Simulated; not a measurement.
Input file:

```yaml
crystal:
  periodic: [false, false, false]
  atoms:
    - { symbol: B, position_ang: [-0.1868, -0.3273, 0.6748] }
    - { symbol: H, position_ang: [1.3131, -0.2148, 0.813] }
    - { symbol: C, position_ang: [-0.3214, 0.4049, -0.5552] }
    - { symbol: H, position_ang: [0.8216, -0.2399, -0.0442] }
    - { symbol: H, position_ang: [-0.7349, -1.1973, 1.2046] }
    - { symbol: H, position_ang: [-1.2282, 0.3968, -1.1584] }
    - { symbol: H, position_ang: [0.3365, 1.1777, -0.9345] }
magnetization:
  spin_polarized: true
basis:
  gaussian: { orbitals: def2-SVP }
hamiltonian:
  xc: pbe
  dispersion: d4
md:
  timestep: 0.5
  n_steps: 150
  ensemble: nve
  temperature: 300.0
  initial_velocities: maxwell_boltzmann
  seed: 758533
```

Run as:

```bash
$ dft run input.yaml --threads 1 --pin off --max-ram 2048MiB --backend cpu --events-out ev --progress --plain --runs-dir out
```

Hardware: 1 thread of Arm Neoverse V1, on a shared host.

Roughly how long does this run take, and how much memory?

3.2 min, with a peak of 0.098 GiB, for 151 ionic steps.
